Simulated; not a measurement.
Input: A basis named .json is the Basis Set Exchange file of that set.

Input:
```yaml
crystal:
  periodic: [false, false, false]
  atoms:
    - {symbol: C, position_ang: [-0.10672706, 1.17701571, 0.00465963]}
    - {symbol: S, position_ang: [-0.07971376, -0.57493956, -0.00524580]}
    - {symbol: H, position_ang: [1.23704338, -1.08526133, 0.02135005]}
    - {symbol: H, position_ang: [0.31907715, 1.60569335, 0.91824252]}
    - {symbol: H, position_ang: [0.35966191, 1.61650670, -0.88361760]}
basis:
  gaussian:
    orbitals: aug-cc-pV_D+d_Z.json
total_charge: -1
magnetization: {spin_polarized: false}
correlation: {method: ccsd_t, electrons: outside_noble_gas}
output: {forces: true}
```

Q: What final total energy does it print?

A: -437.44315 Eh (CCSD(T)/aug-cc-pV(D+d)Z). The basis has 82 functions.
